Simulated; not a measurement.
Relaxation of C3H5S (9 atoms, charge 1, multiplicity 1), to a largest force component of 0.02 eV/Å in at most 50 steps.

All numbers below come from RKS PBE0-D4/6-31G*.

```xyz
9
Properties=species:S:1:pos:R:3:forces:R:3
C -0.308 0.596 -1.148 0.55 -0.04 -0.28
C -0.086 -0.063 0.038 -1.36 -0.48 0.94
C 1.154 -0.450 0.488 0.33 0.09 -0.51
S -1.529 -0.760 0.882 0.21 -0.01 -0.19
H 0.501 0.792 -1.839 0.27 0.11 -0.19
H -1.302 0.888 -1.456 -0.25 0.13 0.03
H 1.280 -0.960 1.432 -0.03 -0.04 0.29
H 2.039 -0.310 -0.119 0.29 0.11 -0.18
H -1.747 0.266 1.722 -0.01 0.12 0.09
```

Problem. Where does it end, and by what steps?

Solution. The run ended unconverged. The force dipped under the threshold on the way, but the program's further checks kept it going. Limits of this set-up: the dipole of an ion depends on the origin. After 49 steps the energy has fallen by 0.787 eV; H7 moved furthest, 1.61 Å. Joined: C1–C3.

```csv
step,energy less start (eV),largest force component (eV/Å),accepted
0,0.0000,1.355,yes
2,-0.0676,0.310,yes
4,-0.0756,0.092,yes
6,-0.0775,0.012,yes
8,-0.0777,0.009,yes
10,-0.0778,0.014,yes
12,-0.0781,0.024,yes
14,-0.0793,0.045,yes
16,-0.0670,1.086,no
18,-0.0899,0.345,yes
20,-0.0993,0.295,yes
22,-0.1230,0.499,yes
24,-0.1555,0.409,yes
26,-0.1456,0.675,no
28,-0.1791,0.102,yes
30,-0.1802,0.115,yes
32,-0.1815,0.045,yes
34,-0.1829,0.213,yes
36,-0.1970,0.324,yes
38,-0.2133,0.302,yes
40,-0.2518,0.714,yes
42,-0.3560,1.569,yes
44,-0.4759,4.102,yes
46,-0.7428,0.533,yes
48,-0.7820,0.232,yes
49,-0.7870,0.241,yes
```

```xyz
9
Properties=species:S:1:pos:R:3
C 0.021 0.235 -0.903
C -0.260 -0.004 0.498
C 1.028 -0.451 0.009
S -1.251 0.062 1.782
H 0.203 1.268 -1.203
H -0.537 -0.358 -1.630
H 1.178 -1.529 -0.075
H 1.911 0.105 0.328
H -2.293 0.671 1.194
```

Time of the run: 2.2 min on 1 CPU thread of a shared host.
